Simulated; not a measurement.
Input (PBE/def2-TZVP):

Input:
```yaml
crystal:
  periodic: [false, false, false]
  atoms:
    - {symbol: Si, position_ang: [-0.00000000, -0.00000000, -0.55023231]}
    - {symbol: O, position_ang: [0.00000000, 0.00000000, 0.96290654]}
basis:
  gaussian:
    orbitals: def2-TZVP
hamiltonian:
  xc: {name: PBE}
relax: {f_tol: 0.003, max_steps: 100}
```

End of the output:

```
mean field: 0.11 GiB planned
mean field evaluation 1: about -9908.9968 eV, gradient 7.6e1 eV
mean field evaluation 2: about -9734.8777 eV, gradient 2.0e2 eV
mean field evaluation 4: about -9919.2873 eV, gradient 1.3e1 eV
mean field evaluation 8: about -9919.7569 eV, gradient 2.1e-1 eV
mean field evaluation 16: about -9919.7507 eV, gradient 6.4e-5 eV
mean field -9919.75069792 eV, -364.5441142999 hartree, gradient 6.4e-5 eV, S^2 0.000000; 0 other end points of the search recorded, 0 dependent functions left out
the calculation of the forces begins
reference -9919.75072373 eV, -364.5441152484 hartree; 11, 11 occupied and 57, 57 virtual orbitals, 403 factors
relax step   1: F+E_penalty+E_count = -9919.75069792 eV  Δ(F+E_penalty+E_count) = +0.000e0 eV  max|allowed force component| = 9.361e-1 eV/Å  Δτ_max = 0.0000 Å  (25 SCF iters, accepted)
these checks for a lower state are left out or cut short: starts, cluster_reference, orbital_swaps, neighbouring_geometries, increment
integrals: 0.01 GiB planned
403 factors; their error is unknown
mean field: 0.11 GiB planned
mean field -9919.75646374 eV, -364.5443261900 hartree, gradient 8.6e-6 eV, S^2 0.000000; 0 other end points of the search recorded, 0 dependent functions left out
the calculation of the forces begins
reference -9919.75648953 eV, -364.5443271377 hartree; 11, 11 occupied and 57, 57 virtual orbitals, 403 factors
relax step   2: F+E_penalty+E_count = -9919.75646374 eV  Δ(F+E_penalty+E_count) = -5.766e-3 eV  max|allowed force component| = 4.575e-1 eV/Å  Δτ_max = 0.0041 Å  (23 SCF iters, accepted)
these checks for a lower state are left out or cut short: starts, cluster_reference, orbital_swaps, neighbouring_geometries, increment
integrals: 0.01 GiB planned
403 factors; their error is unknown
mean field: 0.11 GiB planned
mean field -9919.75834814 eV, -364.5443954406 hartree, gradient 8.2e-6 eV, S^2 0.000000; 0 other end points of the search recorded, 0 dependent functions left out
the calculation of the forces begins
reference -9919.75837391 eV, -364.5443963873 hartree; 11, 11 occupied and 57, 57 virtual orbitals, 403 factors
relax step   3: F+E_penalty+E_count = -9919.75834814 eV  Δ(F+E_penalty+E_count) = -1.884e-3 eV  max|allowed force component| = 1.495e-2 eV/Å  Δτ_max = 0.0040 Å  (23 SCF iters, accepted)
these checks for a lower state are left out or cut short: starts, cluster_reference, orbital_swaps, neighbouring_geometries, increment
integrals: 0.01 GiB planned
403 factors; their error is unknown
mean field: 0.11 GiB planned
mean field evaluation 32: about -9919.7584 eV, gradient 8.0e-6 eV
mean field -9919.75835022 eV, -364.5443955168 hartree, gradient 8.0e-6 eV, S^2 0.000000; 0 other end points of the search recorded, 0 dependent functions left out
the calculation of the forces begins
reference -9919.75837598 eV, -364.5443964635 hartree; 11, 11 occupied and 57, 57 virtual orbitals, 403 factors
relax step   4: F+E_penalty+E_count = -9919.75835022 eV  Δ(F+E_penalty+E_count) = -2.073e-6 eV  max|allowed force component| = 1.619e-4 eV/Å  Δτ_max = 0.0001 Å  (17 SCF iters, accepted)
integrals: 0.01 GiB planned
403 factors; their error is unknown
mean field: 0.11 GiB planned
mean field -9919.75835022 eV, -364.5443955168 hartree, gradient 8.0e-6 eV, S^2 0.000000; 1 other end points of the search recorded, 0 dependent functions left out
the calculation of the forces begins
reference -9919.75837598 eV, -364.5443964635 hartree; 11, 11 occupied and 57, 57 virtual orbitals, 403 factors
Total energy: -9919.75837598 eV, -364.5443964635 hartree
Atom 0 at     0.000000     0.000000    -0.558536 Å, force     0.000000    -0.000000    -0.000162 eV/Å
Atom 1 at    -0.000000    -0.000000     0.971210 Å, force    -0.000000     0.000000     0.000162 eV/Å
Dipole moment:    -0.000000    -0.000000    -0.591893 e Å
```
